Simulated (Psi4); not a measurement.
# PBE/cc-pVTZ (sweep point 8) run of CH3BN− (SMILES [BH3-]C#N)

What is the vertical electron affinity of CH3BN− at PBE/cc-pVTZ (sweep point 8)? Input form: a Python script.

The results are computed with Psi4 1.11.

1 further run of the same task is left out (it didn't finish).

## 1. The molecule

CH3BN−: 6 atoms, total charge -1, spin state singlet. SMILES: `[BH3-]C#N`. The coordinates come from a GFN2-xTB relaxation.

Bond lengths: B1–C2 1.555 Å, C2–N3 1.159 Å, B1–H4 1.224 Å, B1–H5 1.224 Å, B1–H6 1.225 Å. Angles: B1–C2–N3 180.0°, C2–B1–H4 108.7°, C2–B1–H5 108.7°, C2–B1–H6 108.6°, H4–B1–H5 110.3°, H4–B1–H6 110.3°, H5–B1–H6 110.3°.

## 2. The energy at PBE/cc-pVTZ (sweep point 8)

Input file ch3bn.py:

```python
import psi4

psi4.set_memory('1600 MB')
psi4.set_num_threads(1)
psi4.core.set_output_file('run.log', False)

molecule = psi4.geometry("""
-1 1
B     -0.51820070     0.68340056    -0.46309628
C      1.04348787    -1.37889536     0.93176726
N      2.20744578    -2.91444901     1.97187252
H     -2.54092575    -0.23137807    -1.11129124
H      0.67448105     1.38781487    -2.31563260
H     -0.86626935     2.45348812     0.98636145
units bohr
symmetry c1
""")

options = {'basis': 'cc-pVTZ', 'reference': 'rks', 'puream': True, 'scf_type': 'pk', 'dft_radial_points': 99, 'dft_spherical_points': 590}
psi4.set_options(options)

e = psi4.energy("pbe")
print(f'pbe energy: {e:.10f} Eh')
for k, v in sorted(psi4.core.scalar_variables().items()):
    print(f'{k:45s} {v:18.10f}')
```

Run with:

```
python ch3bn.py
```

run.log:

```text
[...]
  Running in c1 symmetry.
[...]
  Nuclear repulsion =   51.043412490030960
[...]
  Multiplicity = 1
[...]
  Nalpha       = 11
  Nbeta        = 11
[...]
    Number of basis functions: 132
[...]
   @RKS iter   1:  -119.00867839354505   -3.62915e-01   6.41063e-03 DIIS/ADIIS
[...]
   @RKS iter   9:  -119.43550448948423   -1.85273e-08   1.75677e-07 DIIS
[...]
    Orbital Energies [Eh]
    ---------------------
    Doubly Occupied:
       1A    -13.752906     2A     -9.685107     3A     -6.242375
       4A     -0.598923     5A     -0.300560     6A     -0.147088
       7A     -0.113175     8A     -0.113143     9A     -0.088525
      10A     -0.049615    11A     -0.049539
[...]
  @RKS Final Energy:  -119.43550448948423
   => Energetics <=
    Nuclear Repulsion Energy =             51.0434124900309598
    One-Electron Energy =                -266.1521413290155351
    Two-Electron Energy =                 113.1697974107524942
    DFT Exchange-Correlation Energy =     -17.4965730612521426
    Empirical Dispersion Energy =           0.0000000000000000
    VV10 Nonlocal Energy =                  0.0000000000000000
    Total Energy =                       -119.4355044894842308
[...]
 Multipole Moments:
 ------------------------------------------------------------------------------------
     Multipole            Electronic (a.u.)      Nuclear  (a.u.)        Total (a.u.)
 ------------------------------------------------------------------------------------
 L = 1.  Multiply by 2.5417464519 to convert [e a0] to [Debye]
 Dipole X            :          2.2722737           -1.9554470            0.3168267
 Dipole Y            :         -3.0028891            2.5836195           -0.4192696
 Dipole Z            :          2.0289451           -1.7462609            0.2826842
 Magnitude           :                                                    0.5967215
[...]
```

Standard output:

```text
pbe energy: -119.4355044895 Eh
CURRENT ENERGY                                   -119.4355044895
CURRENT REFERENCE ENERGY                         -119.4355044895
DD SOLVATION ENERGY                                 0.0000000000
DFT FUNCTIONAL TOTAL ENERGY                      -119.4355044895
DFT TOTAL ENERGY                                 -119.4355044895
DFT VV10 ENERGY                                     0.0000000000
DFT XC ENERGY                                     -17.4965730613
GRID ELECTRONS ALPHA                               11.0000000413
GRID ELECTRONS BETA                                11.0000000413
GRID ELECTRONS TOTAL                               22.0000000826
NUCLEAR REPULSION ENERGY                           51.0434124900
ONE-ELECTRON ENERGY                              -266.1521413290
PCM POLARIZATION ENERGY                             0.0000000000
PE ENERGY                                           0.0000000000
SCF ITERATION ENERGY                             -119.4355044895
SCF ITERATIONS                                      9.0000000000
SCF TOTAL ENERGY                                 -119.4355044895
TWO-ELECTRON ENERGY                               113.1697974108
XC GRID RADIAL POINTS                              99.0000000000
XC GRID SPHERICAL POINTS                          590.0000000000
XC GRID TOTAL POINTS                           335724.0000000000
```

It took 36 s on 1 thread of Intel Xeon at 2.70GHz, shared host; peak memory 0.93 GiB.

## 3. Doublet [CH3BN]2−

Input file job.py:

```python
import psi4

psi4.set_memory('1600 MB')
psi4.set_num_threads(1)
psi4.core.set_output_file('ch3bn.out', False)

mol = psi4.geometry("""
-2 2
B     -0.51820070     0.68340056    -0.46309628
C      1.04348787    -1.37889536     0.93176726
N      2.20744578    -2.91444901     1.97187252
H     -2.54092575    -0.23137807    -1.11129124
H      0.67448105     1.38781487    -2.31563260
H     -0.86626935     2.45348812     0.98636145
units bohr
symmetry c1
""")

psi4.set_options({
    'basis': 'cc-pVTZ',
    'reference': 'uks',
    'puream': True,
    'scf_type': 'pk',
    'dft_radial_points': 99,
    'dft_spherical_points': 590,
    'maxiter': 150,
})

e_tot, wfn = psi4.energy('PBE', molecule=mol, return_wfn=True)
print('E =', round(e_tot, 9))
for k, v in sorted(psi4.core.scalar_variables().items()):
    print(f'{k:45s} {v:18.10f}')
```

Run with:

```
python job.py
```

ch3bn.out:

```text
[...]
  Running in c1 symmetry.
[...]
  Nuclear repulsion =   51.043412490030960
[...]
  Multiplicity = 2
[...]
  Nalpha       = 12
  Nbeta        = 11
[...]
    Number of basis functions: 132
[...]
   @UKS iter   1:  -118.33557777247985    3.10185e-01   8.41557e-03 DIIS/ADIIS
[...]
   @UKS iter  14:  -119.12927710473059   -5.48283e-07   7.28513e-07 DIIS
[...]
   @S^2 Observed:                7.507200306E-01
[...]
    Orbital Energies [Eh]
    ---------------------
    Alpha Occupied:
       1A    -13.573786     2A     -9.505271     3A     -6.056881
       4A     -0.420254     5A     -0.113478     6A      0.032347
       7A      0.067581     8A      0.067632     9A      0.086828
      10A      0.132286    11A      0.132379    12A      0.372936
    Alpha Virtual:
      13A      0.387713    14A      0.387759    15A      0.415562
      16A      0.441355    17A      0.441437    18A      0.488109
      19A      0.492575    20A      0.492648    21A      0.666412
      22A      0.666444    23A      0.680973    24A      0.686293
      25A      0.754508    26A      0.754756    27A      0.781551
[...]
  @UKS Final Energy:  -119.12927710473059
   => Energetics <=
    Nuclear Repulsion Energy =             51.0434124900309598
    One-Electron Energy =                -269.8186580642245076
    Two-Electron Energy =                 117.2780603965770041
    DFT Exchange-Correlation Energy =     -17.6320919271140504
    Empirical Dispersion Energy =           0.0000000000000000
    VV10 Nonlocal Energy =                  0.0000000000000000
    Total Energy =                       -119.1292771047305905
[...]
 Multipole Moments:
 ------------------------------------------------------------------------------------
     Multipole            Electronic (a.u.)      Nuclear  (a.u.)        Total (a.u.)
 ------------------------------------------------------------------------------------
 L = 1.  Multiply by 2.5417464519 to convert [e a0] to [Debye]
 Dipole X            :          3.3779942           -1.9554470            1.4225472
 Dipole Y            :         -4.4524205            2.5836195           -1.8688010
 Dipole Z            :          3.0176339           -1.7462609            1.2713730
 Magnitude           :                                                    2.6706641
[...]
```

On the terminal:

```text
E = -119.129277105
CURRENT ENERGY                                   -119.1292771047
CURRENT REFERENCE ENERGY                         -119.1292771047
DD SOLVATION ENERGY                                 0.0000000000
DFT FUNCTIONAL TOTAL ENERGY                      -119.1292771047
DFT TOTAL ENERGY                                 -119.1292771047
DFT VV10 ENERGY                                     0.0000000000
DFT XC ENERGY                                     -17.6320919271
GRID ELECTRONS ALPHA                               12.0000006370
GRID ELECTRONS BETA                                11.0000000455
GRID ELECTRONS TOTAL                               23.0000006825
NUCLEAR REPULSION ENERGY                           51.0434124900
ONE-ELECTRON ENERGY                              -269.8186580642
PCM POLARIZATION ENERGY                             0.0000000000
PE ENERGY                                           0.0000000000
SCF ITERATION ENERGY                             -119.1292771047
SCF ITERATIONS                                     14.0000000000
SCF TOTAL ENERGY                                 -119.1292771047
TWO-ELECTRON ENERGY                               117.2780603966
XC GRID RADIAL POINTS                              99.0000000000
XC GRID SPHERICAL POINTS                          590.0000000000
XC GRID TOTAL POINTS                           335724.0000000000
```

Wall time 66 s (1 thread of Intel Xeon at 2.70GHz, shared host); peak memory 0.94 GiB.

## 4. Outcome

Level: PBE/cc-pVTZ (sweep point 8).

| quantity | value |
| --- | --- |
| singlet CH3BN−: total energy | -119.43550 Eh |
| singlet CH3BN−: HOMO energy | -1.35 eV |
| singlet CH3BN−: LUMO energy | 5.78 eV |
| singlet CH3BN−: HOMO–LUMO gap (to an unbound level, set by the basis) | 7.12 eV |
| doublet [CH3BN]2−: total energy | -119.12928 Eh |
| doublet [CH3BN]2−: HOMO energy (highest over α and β) | 10.15 eV |
| doublet [CH3BN]2−: LUMO energy (lowest over α and β) | 10.55 eV |
| doublet [CH3BN]2−: ⟨S²⟩ | 0.751 |
| vertical electron affinity (to the doublet dianion) | -8.333 eV |

**Reading.** The dianion lies 8.33 eV (804 kJ/mol) above the anion: the electron isn't bound at this level, and such a value depends on the basis. Without diffuse functions anions come out too high. 
